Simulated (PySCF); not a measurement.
# SO₃: stationary points from several starts

Method: B3LYP, basis S def2-TZVP, O def2-TZVP, no relativity, density fitting; program: PySCF 2.14.0.

## (1) The system as given

4 atoms, charge 0, spin multiplicity 1.

Bond lengths: S1–O2 1.510 Å, S1–O3 1.510 Å, S1–O4 1.510 Å. Angles: O2–S1–O3 120.0°, O2–S1–O4 120.0°, O3–S1–O4 120.0°.

```xyz
4
charge 0 multiplicity 1
S     0.0000    0.0000    0.0000
O     1.5100    0.0000    0.0000
O    -0.7550    1.3077    0.0000
O    -0.7550   -1.3077    0.0000
```

## (2) The SCF at the typed geometry

The steps below are one call of a driver around PySCF. For each, scf.py gives the equivalent set-up of the SCF; relaxations use the driver's own optimiser. After this first run the driver tries any further starts and a stability analysis.

Input file scf.py:

```python
from pyscf import gto, scf, dft
mol = gto.M(atom='''
S      0.000000     0.000000     0.000000
O      1.510000     0.000000     0.000000
O     -0.755000     1.307700     0.000000
O     -0.755000    -1.307700     0.000000''',
    basis={'S': 'def2-TZVP', 'O': 'def2-TZVP'},
    charge=0, spin=0)
mf = dft.RKS(mol, xc='B3LYP')
mf.grids.atom_grid = (50, 194)
aux = {'S': 'def2-universal-JKFIT', 'O': 'def2-universal-JKFIT'}
mf = mf.density_fit(auxbasis=aux)
mf.conv_tol = 1e-08
mf.diis_space = 10
mf.max_cycle = 60
mf.init_guess = 'minao'
mf.verbose = 4
mf.kernel()
```

Started as:

```
> OMP_NUM_THREADS=4 python axn.py task.json out
```

What wall time should one allow on 4 threads of Arm Neoverse V2, shared host?

About 6 s, with a peak of 0.43 GiB.
